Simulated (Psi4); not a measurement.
# HOF (hypofluorous acid) at B3LYP/6-31G(d) (Cartesian functions)

Aim: the vertical singlet–triplet gap of HOF (hypofluorous acid) at B3LYP/6-31G* (Cartesian functions), from 2 runs. 

The results are computed with Psi4 1.11.

1 further run of the same task is left out (set aside as unsound or not needed).

## Step 1: The molecule

HOF has 3 atoms, charge 0, and is taken as a singlet. SMILES: `OF`. Geometry: relaxed at PBE0-D4/def2-TZVP.

Bond lengths: O1–F2 1.406 Å, O1–H3 0.969 Å. Angles: F2–O1–H3 99.1°.

## Step 2: The energy at B3LYP/6-31G(d) (Cartesian functions)

calc.dat

```
memory 2200 mb

molecule molecule1 {
  O
  F 1 1.406397
  H 1 0.969153 2 99.05738
  symmetry c1
}

set basis 6-31G*
set puream false
set e_convergence 1e-09
set d_convergence 1e-08
set scf_type pk
set dft_radial_points 99
set dft_spherical_points 590

result, w = energy('b3lyp', return_wfn=True)
print_variables()
```

The run is started by

```
$ psi4 -i calc.dat -o calc.out -n 1
```

calc.out, shortened:

```text
[...]
  Running in c1 symmetry.
[...]
  Nuclear repulsion =   34.062705558208670
[...]
  Multiplicity = 1
[...]
  Nalpha       = 9
  Nbeta        = 9
[...]
    Number of basis functions: 32
[...]
   @RKS iter   1:  -175.47877704281564   -3.13032e-01   1.06307e-02 DIIS/ADIIS
[...]
   @RKS iter   9:  -175.52196065147555   -1.16529e-12   6.37806e-09 DIIS
[...]
    Orbital Energies [Eh]
    ---------------------
    Doubly Occupied:
       1A    -24.730442     2A    -19.250599     3A     -1.246054
       4A     -0.964579     5A     -0.565195     6A     -0.489779
       7A     -0.461526     8A     -0.370135     9A     -0.303403
[...]
  @RKS Final Energy:  -175.52196065147555
   => Energetics <=
    Nuclear Repulsion Energy =             34.0627055582086697
    One-Electron Energy =                -311.1868768261173841
    Two-Electron Energy =                 117.2375652791400711
    DFT Exchange-Correlation Energy =     -15.6353546627069129
    Empirical Dispersion Energy =           0.0000000000000000
    VV10 Nonlocal Energy =                  0.0000000000000000
    Total Energy =                       -175.5219606514755242
[...]
 Multipole Moments:
 ------------------------------------------------------------------------------------
     Multipole            Electronic (a.u.)      Nuclear  (a.u.)        Total (a.u.)
 ------------------------------------------------------------------------------------
 L = 1.  Multiply by 2.5417464519 to convert [e a0] to [Debye]
 Dipole X            :          0.1882458           -0.8972517           -0.7090059
 Dipole Y            :         -1.1552254            1.4689612            0.3137358
 Dipole Z            :         -0.0000000            0.0000000           -0.0000000
 Magnitude           :                                                    0.7753190
[...]
```

It took 3.3 s on 1 thread of Intel Xeon Platinum 8488C (Sapphire Rapids), shared host; peak memory 0.36 GiB.

## Step 3: The triplet: energy and forces at UB3LYP/6-31G(d) (Cartesian functions)

job.inp

```
memory 2200 mb

molecule {
  0 3
  O      0.430590    -0.210340     0.216330
  F     -0.221910     1.014620    -0.010980
  H     -0.208690    -0.804280    -0.205350
  symmetry c1
}

set {
  basis                6-31G*
  reference            uks
  puream               false
  e_convergence        1e-09
  d_convergence        1e-08
  scf_type             pk
  dft_radial_points    99
  dft_spherical_points 590
  maxiter              100
}

e, wfn = gradient("b3lyp", return_wfn=True)
oeprop(wfn, "QUADRUPOLE", "DIPOLE", "LOWDIN_CHARGES", title="B3LYP")
print_variables()
```

The run is started by

```
$ psi4 -n 1 job.inp job.out
```

job.out, shortened:

```text
[...]
  Running in c1 symmetry.
[...]
  Nuclear repulsion =   34.062701107921029
[...]
  Multiplicity = 3
[...]
  Nalpha       = 10
  Nbeta        = 8
[...]
    Number of basis functions: 32
[...]
   @UKS iter   1:  -175.33417051100466   -1.68426e-01   1.07002e-02 ADIIS/DIIS
[...]
   @UKS iter  12:  -175.38085795939790   -4.83169e-13   5.20937e-09 DIIS
[...]
   @S^2 Observed:                2.006219290E+00
[...]
  @UKS Final Energy:  -175.38085795939790
   => Energetics <=
    Nuclear Repulsion Energy =             34.0627011079210291
    One-Electron Energy =                -311.3199710273610776
    Two-Electron Energy =                 117.5587878909493895
    DFT Exchange-Correlation Energy =     -15.6823759309072184
    Empirical Dispersion Energy =           0.0000000000000000
    VV10 Nonlocal Energy =                  0.0000000000000000
    Total Energy =                       -175.3808579593978720
[...]
  -Total Gradient:
     Atom            X                  Y                   Z
    ------   -----------------  -----------------  -----------------
       1       -0.145125753362     0.251025552639    -0.000000000000
       2        0.140279832564    -0.264523523715     0.000000000000
       3        0.004846184322     0.013497574250     0.000000000000
[...]
 Multipole Moments:
 ------------------------------------------------------------------------------------
     Multipole            Electronic (a.u.)      Nuclear  (a.u.)        Total (a.u.)
 ------------------------------------------------------------------------------------
 L = 1.  Multiply by 2.5417464519 to convert [e a0] to [Debye]
 Dipole X            :         -0.3238549           -0.0741923           -0.3980472
 Dipole Y            :          1.0518048           -1.7197104           -0.6679055
 Dipole Z            :          0.0000000            0.0000000            0.0000000
 Magnitude           :                                                    0.7775213
 L = 2.  Multiply by 1.3450342976 to convert [e a0^2] to [Debye ang]
 Quadrupole XX       :        -15.4395983            7.5565772           -7.8830211
 Quadrupole XY       :         12.2197733          -10.9651301            1.2546431
[...]
```

Run time: 6 s. Hardware: 1 thread of Intel Xeon Platinum 8488C (Sapphire Rapids), shared host; peak memory 0.36 GiB.

## Step 4: Outcome

At B3LYP/6-31G* (Cartesian functions):

| quantity | value |
| --- | --- |
| singlet: total energy | -175.52196 Eh |
| singlet: dipole moment | 1.97 D |
| singlet: HOMO energy | -8.26 eV |
| singlet: LUMO energy | -0.66 eV |
| singlet: HOMO–LUMO gap | 7.60 eV |
| triplet: total energy | -175.38086 Eh |
| triplet: dipole moment | 1.98 D |
| triplet: HOMO energy (highest over α and β) | -4.19 eV |
| triplet: ⟨S²⟩ | 2.006 |
| triplet: largest force on an atom | 15.397 eV/Å |
| vertical energy of the triplet above the singlet | 3.840 eV |

**Reading.** At this shape the triplet lies 3.84 eV (370 kJ/mol) above the singlet.
